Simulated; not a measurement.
Species: C6H12Si (charge 0, singlet). SMILES: C[Si](C=C)(C=C)C
Coordinates optimised at B3LYP-D3(BJ)/def2-TZVP:
```
Si
C 1 1.8688
C 2 1.3316 1 124.99
H 3 1.0849 2 121.88 1 0.53
H 3 1.0854 4 115.65 2 179.93
H 2 1.0893 3 117.28 4 -179.98
C 1 1.8709 2 108.88 6 64.08
C 7 1.3318 1 124.75 2 11.41
H 8 1.0851 7 121.61 1 -0.17
H 8 1.0855 9 115.93 7 -179.82
H 7 1.0898 8 117.35 9 -179.92
C 1 1.8770 2 110.40 6 -175.45
H 12 1.0915 1 111.37 2 -59.17
H 12 1.0922 13 108.33 1 -122.79
H 12 1.0924 13 107.59 14 -116.23
C 1 1.8789 2 109.48 6 -54.54
H 16 1.0920 1 111.10 2 56.76
H 16 1.0921 17 108.00 1 121.95
H 16 1.0927 17 107.74 18 116.34
```
Charge 0, spin multiplicity 1.


Property: enthalpy of formation at 298 K (from the atomisation energy, B3LYP-D3(BJ)/def2-TZVP harmonic zero-point and thermal terms from the program, and the atoms' enthalpies of formation in the G2/97 table, which holds older values for B and Si; no spin-orbit terms, and no core term in the frozen-core levels), in kcal/mol. Valence correlation only, unless marked. Open shells are spin-unrestricted. No spin-orbit coupling. Non-relativistic. The coupled-cluster limit lacks core correlation, which all-electron functionals hold. CBS marks a two-point X^-3 extrapolation of the correlation energy; Hartree-Fock from the larger set. [CCSD(T)-MP2]/basis is that difference in the basis named.

```json
[
 {"level": "HF/6-31G", "program": "unnamed code", "enthalpy of formation at 298 K (kcal/mol)": "525.3"},
 {"level": "PBE/def2-TZVPD", "program": "unnamed code", "enthalpy of formation at 298 K (kcal/mol)": "-13.6"}
]
```

**Question.** What does RI-MP2/CBS(aug-cc-pV(T+d)Z,aug-cc-pV(Q+d)Z)+[CCSD(T)-MP2]/aug-cc-pV(T+d)Z give?

**Answer.** 5.7 kcal/mol, so PBE/def2-TZVPD differs from it by -19.3 kcal/mol.
